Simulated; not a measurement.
Input file:

```yaml
crystal:
  periodic: [false, false, false]
  atoms:
    - {symbol: B, position_ang: [0.000000, 0.000000, 0.000000]}
    - {symbol: N, position_ang: [0.000000, 0.000000, 2.833000]}
basis:
  gaussian: {orbitals: STO-3G}
magnetization: {spin_polarized: false}
hamiltonian: {xc: {name: PBE}}
correlation: {method: ccsdt, electrons: outside_noble_gas, diis_vectors: 1}
scf: {lower_state_search: off}
```

```sh
$ dft run in.yaml --threads 1 --pin off --events-out ev --progress --plain --max-ram 2393MiB
```

The program prints:

```
these checks for a lower state are left out or cut short: stability, starts, cluster_reference, orbital_swaps, neighbouring_geometries, increment
143 factors; integrals over basis functions are off by at most 2.0e-8 eV
mean field evaluation 1: about -2113.9523 eV, gradient 1.8e1 eV
mean field evaluation 2: about -2113.9495 eV, gradient 1.8e1 eV
mean field evaluation 4: about -2004.5114 eV, gradient 4.2e1 eV
mean field evaluation 8: about -2117.5220 eV, gradient 2.5e1 eV
mean field evaluation 16: about -2120.8391 eV, gradient 8.8e-6 eV
mean field -2120.83907775 eV, -77.9393985511 hartree, gradient 1.1e-6 eV, S^2 0.000000; 0 other end points of the search recorded, 0 dependent functions left out
2 core orbitals not correlated: weight in the atoms' cores, before any rotation towards them, 1.000 or more for the frozen orbitals, at most 0.000 for the correlated occupied ones
reference -2109.20962429 eV, -77.5120240189 hartree; 4, 4 occupied and 4, 4 virtual orbitals, 143 factors
second order -5.33606394 eV of doubles, -1.65621385 eV of singles
cycle   1  -3.40211528 eV  change    6.8e-1 eV  update   3.0e-1
cycle   2  -5.89697019 eV  change    -2.5e0 eV  update   2.4e-1
cycle   3  -4.59396553 eV  change     1.3e0 eV  update   2.5e-1
cycle   4  -6.62778027 eV  change    -2.0e0 eV  update   2.1e-1
cycle   5  -5.13954833 eV  change     1.5e0 eV  update   2.1e-1
...
cycle 290  -7.49130379 eV  change   -2.4e-7 eV  update   2.3e-7
cycle 291  -7.49130385 eV  change   -6.9e-8 eV  update   2.1e-7
cycle 292  -7.49130483 eV  change   -9.8e-7 eV  update   2.1e-7
cycle 293  -7.49130450 eV  change    3.3e-7 eV  update   1.8e-7
cycle 294  -7.49130471 eV  change   -2.1e-7 eV  update   1.9e-7
cycle 295  -7.49130476 eV  change   -5.1e-8 eV  update   1.7e-7
cycle 296  -7.49130561 eV  change   -8.5e-7 eV  update   1.7e-7
cycle 297  -7.49130535 eV  change    2.6e-7 eV  update   1.5e-7
cycle 298  -7.49130552 eV  change   -1.7e-7 eV  update   1.6e-7
cycle 299  -7.49130556 eV  change   -3.8e-8 eV  update   1.4e-7
Error: not converged in 300 cycles: update norm 1.409e-7, energy change -6.966e-7 eV
```

The run gave no result to rely on (not converged).

Ran on 1 thread of Arm Neoverse V2, shared host: 0.48 s wall, 0.15 GiB peak host memory.
